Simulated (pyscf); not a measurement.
Structures and frequencies: ωB97X-D3(BJ)/def2-SVP in PySCF.

Estimate the classical barrier height and the reaction energy of F–CH=CH–F + F–C:–F [singlet] -> cyclic C₃H₂F₄ (SMILES FC1C(F)C1(F)F) at ωB97M-D3(BJ)/def2-TZVP. The step runs on the singlet surface, breaks none and forms C–C, C–C; take the separated reactants, with the alkene trans, as zero. The saddle has the two CHF fluorines cis, so its height is counted from the other stereoisomer of the alkene; the reaction energy is for the trans ring.

ΔE‡ = 0.60 eV, ΔE = -1.73 eV. Zero-point energy shifts the barrier by +0.06 eV. It is a cycloaddition, with an imaginary mode of 478i cm⁻¹. On the product side the descent ends in the cis ring, a stereoisomer of the trans ring that the reaction energy is for. F–CH=CH–F lies 0.48 eV over its isomer H₂C=C(F)–F, and others may lie lower still (electronic energy, ωB97M-D3(BJ)). cyclic C₃H₂F₄ (SMILES FC1C(F)C1(F)F) lies 0.74 eV over its isomer F–CH=C(F)–CH(F)–F, and others may lie lower still (electronic energy, ωB97M-D3(BJ)). This is the saddle that the search found; another between the same sides may lie lower. One closed-shell reference is unstable to symmetry breaking; treat the single-reference values with care.
